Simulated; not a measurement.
hcp Li (model structure): properties by level of theory

```
level (code)         equilibrium lattice constant a (Å)  c axis length (Å)
-------------------  ----------------------------------  -----------------
PBE                                      3.058              5.001
PBE-D3(BJ)                               2.955              4.837
rVV10                                    3.035              4.965
```

The program's density-functional and Hartree–Fock values are scalar-relativistic unless marked +SOC, with PAW data made under PBE.

Static lattice: no zero-point or thermal effects.

A model structure was made by putting elements into a prototype or built by hand; it is no filed structure, need not be a known phase, and can be a saddle point held by its symmetry.

The program is a code for electronic structure.
